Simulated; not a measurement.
Cost and result up the ladder for C₆H₄ (10 atoms). Charge 0, multiplicity 1. Geometry: B3LYP-D4/def2-SVP.

Cartesian coordinates in Å:
```
C 1.8681 2.0541 0.3494
C -1.5125 -1.5386 -0.2775
C -0.4006 -0.6531 -0.0832
C -1.7622 -0.2361 -0.2619
C 1.4143 0.9305 0.2397
C 0.9047 -0.3914 0.1147
H -1.8951 -2.5530 -0.3724
H 2.2653 3.0460 0.4446
H 1.6060 -1.2293 0.1809
H -2.4879 0.5709 -0.3342
```

The program on 4 threads of Arm Neoverse N1 on a shared host. Times are rough, and most runs start from the orbitals of an earlier one. ωB97M-V/def2-TZVP serves as the yardstick here, not as an exact answer. Binding counts from free atoms at the same level (C triplet, H doublet; other spins of the atoms weren't run), without zero-point energy or a counterpoise term.

Correlated methods freeze 6 core orbitals. Another isomer (singlet) lies 1.28 eV lower at PBE0-D4/def2-TZVP; other spin states weren't run for this one.

Correlated methods converge slowly with the basis.

```
                         level  functions  wall time  binding energy per atom (eV)  difference from ωB97M-V/def2-TZVP (eV)
PBE-D4/def2-TZVP (with forces)        210      2.9 s                          5.09                                    0.22
             PBE0-D4/def2-TZVP        210      3.2 s                          4.96                                    0.08
           r2SCAN-D4/def2-TZVP        210      4.6 s                          4.90                                    0.03
          r2SCAN0-D4/def2-TZVP        210      5.5 s                          4.80                                   -0.07
             ωB97M-V/def2-TZVP        210      9.5 s                          4.87                                    0.00
            CCSD(T)/def2-TZVPP        242    3.2 min                          4.71                                   -0.16
```
